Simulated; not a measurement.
# fcc Fe (high-temperature phase)

Method: r²SCAN (PAW).

Settings: plane-wave cutoff 500 eV, 34×34×34 k mesh, Fermi–Dirac smearing 0.1 eV, spin-polarised with parallel moments, scalar-relativistic PAW data made under PBE.

Cell (relaxed at this level):

```xyz
1
Lattice="0.0000 1.8244 1.8244 1.8244 0.0000 1.8244 1.8244 1.8244 0.0000" Properties=species:S:1:pos:R:3 pbc="T T T"
Fe     0.0000     0.0000     0.0000
```

For fcc Fe (high-temperature phase), the band gap comes out as none.

Note: a magnet's gap depends somewhat on the PAW data; the magnetic order was assumed, not searched for or taken from measurement.

Static lattice: no zero-point or thermal effects.

It cost around 5 core-minutes (rough) of CPU time.

The program is an electronic-structure code.
